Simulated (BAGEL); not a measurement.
# PBE0/def2-SVPD (density fitting with qzvpp-jkfit) run of C2HClO (chloroketene)

Aim: the energy change on altering one bond length of C2HClO (chloroketene) at PBE0/def2-SVPD (density fitting with qzvpp-jkfit), from 2 runs. 

The calculation is run with BAGEL 1.2.2.

2 further runs of the same task are left out: 1 that didn't finish, 1 set aside as unsound or not needed.

### Step 1. The structure to begin with

C2HClO: 5 atoms, total charge 0, spin state singlet. SMILES: `O=C=CCl`. Geometry: relaxed at GFN2-xTB.

Bond lengths: O1–C2 1.160 Å, C2–C3 1.296 Å, C3–Cl4 1.746 Å, C3–H5 1.073 Å. Angles: O1–C2–C3 179.7°, C2–C3–Cl4 120.4°, C2–C3–H5 123.6°, Cl4–C3–H5 116.0°.

### Step 2. A single-point energy at PBE0/def2-SVPD (density fitting with qzvpp-jkfit)

File input.json:

```json
{ "bagel": [

{
  "title": "molecule",
  "basis": "def2-svpd.json",
  "df_basis": "qzvpp-jkfit",
  "angstrom": "true",
  "geometry": [
    { "atom": "O", "xyz": [       0.212570,      -1.434900,       1.384340 ] },
    { "atom": "C", "xyz": [       0.154580,      -0.588670,       0.593030 ] },
    { "atom": "C", "xyz": [       0.096510,       0.357620,      -0.290870 ] },
    { "atom": "Cl", "xyz": [      -1.395610,       0.686590,      -1.135730 ] },
    { "atom": "H", "xyz": [       0.931950,       0.979370,      -0.550760 ] }
  ]
},

{ "title": "ks", "xc_func": "pbe0" },

{ "title": "print", "file": "orbitals.molden", "orbitals": "true" }

]}
```

The basis set def2-SVPD is read from a file made from the Basis Set Exchange's data (not shown).

The run is started by

```bash
$ BAGEL_NUM_THREADS=1 BAGEL input.json > input.out
```

Log:

```text
* using 1 threads per process

  ===============================================================
  ===============================================================

  *** Geometry ***

  { "atom" : "O", "xyz" : [      0.401699,     -2.711568,      2.616023 ] },
  { "atom" : "C", "xyz" : [      0.292114,     -1.112425,      1.120664 ] },
  { "atom" : "C", "xyz" : [      0.182377,      0.675804,     -0.549665 ] },
  { "atom" : "Cl", "xyz" : [     -2.637321,      1.297467,     -2.146219 ] },
  { "atom" : "H", "xyz" : [      1.761130,      1.850741,     -1.040786 ] },

  Number of auxiliary basis functions:      373

  Since a DF basis is specified, we compute 2- and 3-index integrals:
    o Being stored without compression. Storage requirement is 0.029 GB

  Number of basis functions:       98
  Number of electrons      :       38

    * METHOD: MOLECULE                             0.14

  *** Kohn-Sham DFT ***

    * Removing 7846 points whose weight is below 1.00e-10
    * Grid points: 66684

  === Nuclear Repulsion ===
   127.3874682647

       - DIIS with orbital gradients will be used.

  === KS iteration (pbe0 / def2-svpd.json) ===
      0       -589.85758850          0.11772351           0.25
      1       -589.96766912          0.11555204           0.25
      2       -544.12791098          0.15214709           0.24
      3       -600.86616208          0.10375719           0.25
      4       -610.95811588          0.03612577           0.25
      5       -609.28513256          0.07308636           0.24
      6       -611.22171895          0.02680384           0.24
      7       -611.48962072          0.01681119           0.24
      8       -611.60276447          0.00520807           0.24
      9       -611.61659979          0.00201372           0.25
     10       -611.61814718          0.00065658           0.25
     11       -611.61835049          0.00018599           0.25
     12       -611.61836352          0.00006534           0.25
     13       -611.61836449          0.00004059           0.25
     14       -611.61836520          0.00000659           0.25
     15       -611.61836522          0.00000157           0.25
     16       -611.61836522          0.00000077           0.25
     17       -611.61836522          0.00000014           0.25
     18       -611.61836522          0.00000006           0.25
     19       -611.61836522          0.00000001           0.25
    * SCF iteration converged.

    * Permanent dipole moment:
           (   -0.415662,    -0.291431,     0.112687) a.u.

    * METHOD: KS                                   5.29

    * METHOD: PRINT                                0.02

  ===============================================================
```

It took 5.7 s on 1 thread of Arm Neoverse V1, shared host; peak memory 0.32 GiB.

### Step 3. The distorted shape

File job.json:

```json
{ "bagel": [

{
  "title": "molecule",
  "basis": "def2-svpd.json",
  "df_basis": "qzvpp-jkfit",
  "angstrom": true,
  "geometry": [
    { "atom": "O", "xyz": [    0.259024,   -2.191897,    2.091428 ] },
    { "atom": "C", "xyz": [    0.201034,   -1.345667,    1.300118 ] },
    { "atom": "C", "xyz": [    0.096510,    0.357620,   -0.290870 ] },
    { "atom": "Cl", "xyz": [   -1.395610,    0.686590,   -1.135730 ] },
    { "atom": "H", "xyz": [    0.931950,    0.979370,   -0.550760 ] }
  ]
},
{ "title": "ks", "xc_func": "pbe0" },
{ "title": "print", "file": "orbitals.molden", "orbitals": true }

]}
```

The basis set def2-SVPD is read from a file made from the Basis Set Exchange's data (not shown).

The run is started by

```bash
$ BAGEL_NUM_THREADS=1 BAGEL job.json > job.out
```

Log:

```text
* using 1 threads per process

  ===============================================================
  ===============================================================

  *** Geometry ***

  { "atom" : "O", "xyz" : [      0.489484,     -4.142085,      3.952226 ] },
  { "atom" : "C", "xyz" : [      0.379899,     -2.542942,      2.456867 ] },
  { "atom" : "C", "xyz" : [      0.182377,      0.675804,     -0.549665 ] },
  { "atom" : "Cl", "xyz" : [     -2.637321,      1.297467,     -2.146219 ] },
  { "atom" : "H", "xyz" : [      1.761130,      1.850741,     -1.040786 ] },

  Number of auxiliary basis functions:      373

  Since a DF basis is specified, we compute 2- and 3-index integrals:
    o Being stored without compression. Storage requirement is 0.029 GB

  Number of basis functions:       98
  Number of electrons      :       38

    * METHOD: MOLECULE                             0.14

  *** Kohn-Sham DFT ***

    * Removing 6726 points whose weight is below 1.00e-10
    * Grid points: 67804

  === Nuclear Repulsion ===
   107.7185916013

       - DIIS with orbital gradients will be used.

  === KS iteration (pbe0 / def2-svpd.json) ===
      0       -573.36034430          0.12003730           0.27
      1       -586.32907097          0.11802413           0.25
      2       -535.52304321          0.12369346           0.25
      3       -582.26890094          0.13714861           0.25
      4       -604.18534834          0.07917598           0.25
      5       -609.91297340          0.04271898           0.25
      6       -609.83219715          0.04690345           0.26
      7       -611.08784174          0.02808689           0.25
      8       -611.42189426          0.00464716           0.26
      9       -611.43244884          0.00208633           0.26
     10       -611.43463057          0.00102457           0.26
     11       -611.43518875          0.00024470           0.26
     12       -611.43521969          0.00005243           0.26
     13       -611.43522148          0.00001690           0.26
     14       -611.43522191          0.00001132           0.26
     15       -611.43522217          0.00000624           0.25
     16       -611.43522225          0.00000661           0.26
     17       -611.43522230          0.00000162           0.25
     18       -611.43522231          0.00000096           0.26
     19       -611.43522231          0.00000034           0.25
     20       -611.43522231          0.00000009           0.25
     21       -611.43522231          0.00000004           0.26
     22       -611.43522231          0.00000002           0.25
     23       -611.43522231          0.00000002           0.26
     24       -611.43522231          0.00000000           0.25
    * SCF iteration converged.

    * Permanent dipole moment:
           (   -0.242090,    -0.455687,     0.325616) a.u.

    * METHOD: KS                                   6.73

    * METHOD: PRINT                                0.02

  ===============================================================
```

Run time: 7.2 s. Hardware: 1 thread of Arm Neoverse V1, shared host; peak memory 0.32 GiB.

### Step 4. Summary of results

Level: PBE0/def2-SVPD (density fitting with qzvpp-jkfit).

| quantity | value |
| --- | --- |
| first shape: total energy | -611.61837 Eh |
| first shape: dipole moment | 1.32 D |
| first shape: HOMO energy | -7.17 eV |
| first shape: LUMO energy | -2.33 eV |
| first shape: HOMO–LUMO gap | 4.84 eV |
| distorted shape: total energy | -611.43522 Eh |
| distorted shape: dipole moment | 1.55 D |
| distorted shape: HOMO energy | -5.53 eV |
| distorted shape: LUMO energy | -3.52 eV |
| distorted shape: HOMO–LUMO gap | 2.01 eV |
| energy change with the C2–C3 bond stretched from 1.296 to 2.333 Å | 4.984 eV |

**Reading.** One bond (distorted shape) is far stretched, which a spin-restricted single reference describes badly; a broken-symmetry solution may lie lower. With the C2–C3 bond stretched from 1.296 to 2.333 Å the energy rises by 4.98 eV (115 kcal/mol). The first shape isn't relaxed at this level, so the change isn't measured from a minimum. A restricted reference can't describe the breaking bond well at this length.
